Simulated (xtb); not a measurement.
xtb input:

```bash
xtb mol.xyz --gfn 1 --opt tight --chrg 0 --uhf 0
```
mol.xyz:
```
5

C      0.00439699     0.00529408     0.50425813
F     -0.01696785     1.10243765    -0.30214647
F      0.01189880    -1.10854091    -0.27918568
H     -0.90251824    -0.00024261     1.11129806
H      0.92175780     0.02340746     1.09514257
```

Task: What final total energy does it print?

Result: -13.47618 Eh (GFN1-xTB).
